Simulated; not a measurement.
Species: thiophene, C4H4S (charge 0, singlet). SMILES: s1cccc1
Geometry from a B3LYP-D3(BJ)/def2-TZVP optimisation:
```xyz
9

S     -0.0075     0.0093     1.1889
C     -0.0031     1.2348    -0.0155
C      0.0032    -1.2349     0.0038
C      0.0061     0.7012    -1.2720
C      0.0098    -0.7210    -1.2609
H     -0.0076     2.2744     0.2670
H      0.0041    -2.2700     0.3026
H      0.0102     1.2987    -2.1721
H      0.0169    -1.3325    -2.1515
```
Charge 0, spin multiplicity 1.

Wanted: vertical triplet-singlet gap, E(triplet) - E(singlet), in eV. Terms: dispersion terms only where a functional's name holds one; valence correlation only; no spin-orbit coupling; each state is the SCF solution reached for its charge and spin; six Cartesian d functions in 6-31G* and its kin unless marked 5d; non-relativistic; UHF or UKS for open shells. Ab initio and DFT rows: single points at B3LYP-D3(BJ) geometries. A UHF reference is markedly spin-contaminated in at least one set, which strains HF and MP2. The Hartree-Fock reference of c1ccsc1 is unstable towards a lower, spin-broken solution. Levels can end on unlike triplets.

```csv
species,coefficient,"E at MP2/6-31G*, Eh","E at wB97M-V/def2-TZVPD, Eh"
"charge 0, triplet",+1,-551.74923,-552.84540
"charge 0, singlet",-1,-551.92469,-552.99337
```

 1 Eh = 27.2114 eV.

### Question
Work the quantity out at each level.

### Answer

- MP2/6-31G*: the sum of coefficient times E is 0.17546 Eh, or 4.775 eV. Result: 4.77 eV.
- wB97M-V/def2-TZVPD: the sum of coefficient times E is 0.14797 Eh, or 4.026 eV. Result: 4.03 eV.
